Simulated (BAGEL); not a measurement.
# C3H6F2 (2,2-difluoropropane): HF/def2-SVP (density fitting with cc-pvqz-jkfit)

What is the energy change on altering one bond length of C3H6F2 (2,2-difluoropropane) at HF/def2-SVP (density fitting with cc-pvqz-jkfit)? 

Program for the calculation: BAGEL 1.2.2.

2 further runs of the same task are left out: 1 that didn't finish, 1 set aside as unsound or not needed.

### Step 1. The molecule

C3H6F2 has 11 atoms, charge 0, and is taken as a singlet. SMILES: `CC(C)(F)F`. Geometry: relaxed at PBE0-D4/def2-TZVP.

Bond lengths: C1–C2 1.504 Å, C2–C3 1.504 Å, C2–F4 1.370 Å, C2–F5 1.370 Å, C1–H6 1.090 Å, C1–H7 1.090 Å, C1–H8 1.090 Å, C3–H9 1.090 Å, C3–H10 1.090 Å, C3–H11 1.090 Å. Some angles: C1–C2–C3 116.0°, C1–C2–F4 108.7°, C1–C2–F5 108.7°, C3–C2–F4 108.7°, C3–C2–F5 108.7°, F4–C2–F5 105.6°, C2–C1–H6 109.2°, C2–C1–H7 110.1°, C2–C1–H8 110.0°, C2–C3–H9 110.0°.

### Step 2. The energy at HF/def2-SVP (density fitting with cc-pvqz-jkfit)

Input file hf.json:

```json
{ "bagel": [

{
  "title": "molecule",
  "basis": "svp",
  "df_basis": "cc-pvqz-jkfit",
  "angstrom": true,
  "geometry": [
    { "atom": "C", "xyz": [   -1.159930,    0.446550,    0.389450 ] },
    { "atom": "C", "xyz": [    0.146280,    0.373380,   -0.353350 ] },
    { "atom": "C", "xyz": [    1.016000,   -0.813950,   -0.041740 ] },
    { "atom": "F", "xyz": [   -0.112510,    0.387010,   -1.698960 ] },
    { "atom": "F", "xyz": [    0.858430,    1.517050,   -0.102980 ] },
    { "atom": "H", "xyz": [   -1.698040,    1.343430,    0.081860 ] },
    { "atom": "H", "xyz": [   -0.977310,    0.488910,    1.463490 ] },
    { "atom": "H", "xyz": [   -1.767350,   -0.430500,    0.164670 ] },
    { "atom": "H", "xyz": [    1.279310,   -0.816970,    1.016250 ] },
    { "atom": "H", "xyz": [    1.927250,   -0.757640,   -0.637590 ] },
    { "atom": "H", "xyz": [    0.487880,   -1.737260,   -0.281100 ] }
  ]
},
{
  "title": "hf"
},
{
  "title": "print",
  "file": "orbitals.molden",
  "orbitals": true
}

]}
```

Command:

```sh
$ BAGEL_NUM_THREADS=1 BAGEL hf.json > hf.out
```

The log of the run:

```text
* using 1 threads per process

  ===============================================================
  ===============================================================

  *** Geometry ***

  { "atom" : "C", "xyz" : [     -2.191950,      0.843857,      0.735954 ] },
  { "atom" : "C", "xyz" : [      0.276429,      0.705586,     -0.667735 ] },
  { "atom" : "C", "xyz" : [      1.919962,     -1.538143,     -0.078877 ] },
  { "atom" : "F", "xyz" : [     -0.212613,      0.731343,     -3.210569 ] },
  { "atom" : "F", "xyz" : [      1.622198,      2.866809,     -0.194604 ] },
  { "atom" : "H", "xyz" : [     -3.208831,      2.538715,      0.154693 ] },
  { "atom" : "H", "xyz" : [     -1.846848,      0.923906,      2.765595 ] },
  { "atom" : "H", "xyz" : [     -3.339807,     -0.813527,      0.311181 ] },
  { "atom" : "H", "xyz" : [      2.417546,     -1.543850,      1.920434 ] },
  { "atom" : "H", "xyz" : [      3.641975,     -1.431732,     -1.204870 ] },
  { "atom" : "H", "xyz" : [      0.921960,     -3.282946,     -0.531202 ] },

  Number of auxiliary basis functions:      836

  Since a DF basis is specified, we compute 2- and 3-index integrals:
    o Being stored without compression. Storage requirement is 0.067 GB

  Number of basis functions:      100
  Number of electrons      :       42

    * METHOD: MOLECULE                             0.93

  *** RHF ***

  === Nuclear Repulsion ===
   199.4564668747

      * DIIS with orbital gradients will be used.

  === RHF iteration (svp) ===
      0       -315.51370162          0.01646038           0.23
      1       -315.69564213          0.00869113           0.22
      2       -315.74426144          0.00166480           0.22
      3       -315.74651015          0.00053995           0.22
      4       -315.74671452          0.00005495           0.22
      5       -315.74671891          0.00001182           0.22
      6       -315.74671916          0.00000308           0.22
      7       -315.74671918          0.00000101           0.22
      8       -315.74671918          0.00000029           0.22
      9       -315.74671918          0.00000008           0.22
     10       -315.74671918          0.00000003           0.22
     11       -315.74671918          0.00000001           0.22
    * SCF iteration converged.

    * Permanent dipole moment:
           (    0.285619,     0.729116,    -0.690011) a.u.

    * METHOD: HF                                   3.06

    * METHOD: PRINT                                0.02

  ===============================================================
```

Wall time 4.2 s (1 thread of Arm Neoverse V2, shared host); peak memory 0.2 GiB.

### Step 3. The distorted shape, same level

Input file input.json:

```json
{ "bagel": [

{
  "title": "molecule",
  "basis": "svp",
  "df_basis": "cc-pvqz-jkfit",
  "angstrom": true,
  "geometry": [
    { "atom": "C", "xyz": [   -1.475905,    0.450174,   -0.880148 ] },
    { "atom": "C", "xyz": [   -0.169695,    0.377004,   -1.622948 ] },
    { "atom": "C", "xyz": [    0.700025,   -0.810326,   -1.311338 ] },
    { "atom": "F", "xyz": [   -0.428485,    0.390634,   -2.968558 ] },
    { "atom": "F", "xyz": [    0.542455,    1.520674,   -1.372578 ] },
    { "atom": "H", "xyz": [   -2.014015,    1.347054,   -1.187738 ] },
    { "atom": "H", "xyz": [   -1.293285,    0.492534,    0.193892 ] },
    { "atom": "H", "xyz": [   -2.083325,   -0.426876,   -1.104928 ] },
    { "atom": "H", "xyz": [    1.279310,   -0.816970,    1.016250 ] },
    { "atom": "H", "xyz": [    1.611275,   -0.754016,   -1.907188 ] },
    { "atom": "H", "xyz": [    0.171905,   -1.733636,   -1.550698 ] }
  ]
},
{ "title": "hf" },
{ "title": "print", "file": "orbitals.molden", "orbitals": true }

]}
```

Command:

```sh
$ BAGEL_NUM_THREADS=1 BAGEL input.json > input.out
```

The log of the run:

```text
* using 1 threads per process

  ===============================================================
  ===============================================================

  *** Geometry ***

  { "atom" : "C", "xyz" : [     -2.789056,      0.850706,     -1.663239 ] },
  { "atom" : "C", "xyz" : [     -0.320677,      0.712434,     -3.066927 ] },
  { "atom" : "C", "xyz" : [      1.322856,     -1.531294,     -2.478070 ] },
  { "atom" : "F", "xyz" : [     -0.809719,      0.738191,     -5.609762 ] },
  { "atom" : "F", "xyz" : [      1.025091,      2.873657,     -2.593797 ] },
  { "atom" : "H", "xyz" : [     -3.805937,      2.545563,     -2.244500 ] },
  { "atom" : "H", "xyz" : [     -2.443954,      0.930754,      0.366403 ] },
  { "atom" : "H", "xyz" : [     -3.936914,     -0.806679,     -2.088011 ] },
  { "atom" : "H", "xyz" : [      2.417546,     -1.543850,      1.920434 ] },
  { "atom" : "H", "xyz" : [      3.044868,     -1.424884,     -3.604063 ] },
  { "atom" : "H", "xyz" : [      0.324853,     -3.276097,     -2.930395 ] },

  Number of auxiliary basis functions:      836

  Since a DF basis is specified, we compute 2- and 3-index integrals:
    o Being stored without compression. Storage requirement is 0.067 GB

  Number of basis functions:      100
  Number of electrons      :       42

    * METHOD: MOLECULE                             0.97

  *** RHF ***

  === Nuclear Repulsion ===
   195.9912439032

      * DIIS with orbital gradients will be used.

  === RHF iteration (svp) ===
      0       -315.23073931          0.01719741           0.22
      1       -315.44671445          0.01069701           0.22
      2       -315.52929418          0.00167838           0.22
      3       -315.53295490          0.00072042           0.22
      4       -315.53339252          0.00015180           0.22
      5       -315.53343105          0.00008633           0.22
      6       -315.53343828          0.00002669           0.22
      7       -315.53343972          0.00000444           0.22
      8       -315.53343975          0.00000206           0.22
      9       -315.53343975          0.00000067           0.22
     10       -315.53343975          0.00000025           0.22
     11       -315.53343975          0.00000011           0.22
     12       -315.53343975          0.00000005           0.22
     13       -315.53343975          0.00000002           0.22
     14       -315.53343975          0.00000001           0.22
    * SCF iteration converged.

    * Permanent dipole moment:
           (    0.498979,     0.668051,    -0.012117) a.u.

    * METHOD: HF                                   3.67

    * METHOD: PRINT                                0.02

  ===============================================================
```

It took 5.1 s on 1 thread of Arm Neoverse V2, shared host; peak memory 0.2 GiB.

### Step 4. What came out

Level: HF/def2-SVP (density fitting with cc-pvqz-jkfit).

| quantity | value |
| --- | --- |
| first shape: total energy | -315.74672 Eh |
| first shape: dipole moment | 2.65 D |
| first shape: HOMO energy | -13.66 eV |
| first shape: LUMO energy | 4.64 eV |
| first shape: HOMO–LUMO gap | 18.30 eV |
| distorted shape: total energy | -315.53344 Eh |
| distorted shape: dipole moment | 2.12 D |
| distorted shape: HOMO energy | -9.74 eV |
| distorted shape: LUMO energy | -0.16 eV |
| distorted shape: HOMO–LUMO gap | 9.58 eV |
| energy change with the C3–H9 bond stretched from 1.090 to 2.399 Å | 5.804 eV |

One bond (distorted shape) is far stretched, which a spin-restricted single reference describes badly; a broken-symmetry solution may lie lower. With the C3–H9 bond stretched from 1.090 to 2.399 Å the energy rises by 5.80 eV (134 kcal/mol). The first shape isn't relaxed at this level, so the change isn't measured from a minimum. A restricted reference can't describe the breaking bond well at this length.
